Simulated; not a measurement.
## Equilibrium lattice constant a of C (R-3m, No. 166; start mp-569416; graphite layers in another stacking than the usual one; a is the in-plane constant on hexagonal axes) at several levels of theory

No measured value is used here.

```tsv
level (code)	value (Å)
LDA	2.445
PBE	2.467
PBEsol	2.459
PBE-D3(BJ)	2.465
PBE-D4	2.460
```

LDA, PBE, PBEsol, PBE-D3(BJ), PBE-D4: the relaxation could not lower the start's symmetry, so the cell can be a saddle point above a distorted one. The program's density-functional and Hartree–Fock values are scalar-relativistic unless marked +SOC, with PAW data made under PBE.

A start named mp-… is a Materials Project structure, which can be a computed phase never made.

The program is a code for electronic structure.
